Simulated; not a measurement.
A run for the program: FCI/cc-pVTZ on LiH, a point of a bond scan (R = 2.386 Å).

Input:
```yaml
crystal:
  periodic: [false, false, false]
  atoms:
    - {symbol: Li, position_ang: [-0.00000000, -0.00000000, -0.39767504]}
    - {symbol: H, position_ang: [0.00000000, 0.00000000, 1.98837520]}
basis:
  gaussian:
    orbitals: cc-pVTZ
magnetization: {spin_polarized: false}
correlation: {method: fci, electrons: outside_noble_gas}
```

The log:

```
Functional definition: HF
[...]
integrals: 0.02 GiB planned
446 factors; integrals over basis functions are off by at most 2.3e-7 eV
mean field: 0.06 GiB planned
mean field evaluation 1: about -216.0906 eV, gradient 6.1e0 eV
mean field evaluation 2: about -216.0903 eV, gradient 6.1e0 eV
mean field evaluation 4: about -216.3819 eV, gradient 2.4e-1 eV
mean field evaluation 8: about -216.3825 eV, gradient 9.7e-7 eV
mean field -216.38252595 eV, -7.9519111594 hartree, gradient 2.7e-6 eV, S^2 0.000000; 0 other end points of the search recorded, 0 dependent functions left out; unrestricted orbitals would lower it
mean field evaluation 16: about -216.4073 eV, gradient 1.5e-1 eV
1 core orbitals not correlated
reference -216.38252595 eV, -7.9519111594 hartree; 1, 1 occupied and 42, 42 virtual orbitals, 446 factors
configuration interaction: 0.07 GiB planned
state -217.43850857 eV, -7.9907178048 hartree
Total energy: -217.43850857 eV, -7.9907178048 hartree
```

Self-consistency was reached.

Cost: around 0.9 core-seconds (rough).
